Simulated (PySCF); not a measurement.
**Worked example for bromobis(methylthio)borane: homolysis of bond C1–S2**

Structure: `CSB(Br)SC` (C2H6BBrS2). Numbering: `[CH3:1][S:2][B:3]([Br:4])[S:5][CH3:6]`

Level of theory: M06-2X/def2-TZVP single points in PySCF, grid level 3; every species was optimised with PBE0-D3(BJ)/def2-SVP. Zero-point and thermal terms (298.15 K, 1 bar) come from unscaled GFN2-xTB harmonic frequencies, with soft modes damped to free rotors in the entropy. These were taken at the GFN2-xTB minima.

Step: `CSB(Br)SC` → CH3• + `CSB([S])Br`.

```jsonl
{"species": "CSB(Br)SC", "charge": "0", "multiplicity": "1", "E / Eh": "-3475.324224"}
{"species": "CH3•", "charge": "0", "multiplicity": "2", "E / Eh": "-39.823711"}
{"species": "CSB([S])Br", "charge": "0", "multiplicity": "2", "E / Eh": "-3435.376777"}
```

Thermal terms, products less reactant: Δ(H − E) = -17.74 kJ/mol, Δ(G − E) = -68.34 kJ/mol. 1 Eh = 2625.50 kJ/mol.

Task: What are ΔE, ΔH and ΔG of this step?

Result: ΔE = 0.123736 Eh = 324.87 kJ/mol; ΔH = 307.1 kJ/mol; ΔG = 256.5 kJ/mol, all in the gas phase at 298.15 K and 1 bar. The digits show the arithmetic; the method itself can be off by 10 kJ/mol or more.

Note: spin-orbit coupling is left out of the energies, which matters for open shells on the heavier atoms; atoms from Ga to Kr are treated without relativity.

Cost: 4 timed runs behind this (inputs of 4 to 12 atoms) took 2.3 s to 13 min of wall time each, on one thread of Arm Neoverse N1. The hosts were shared with other jobs, which can slow a run.
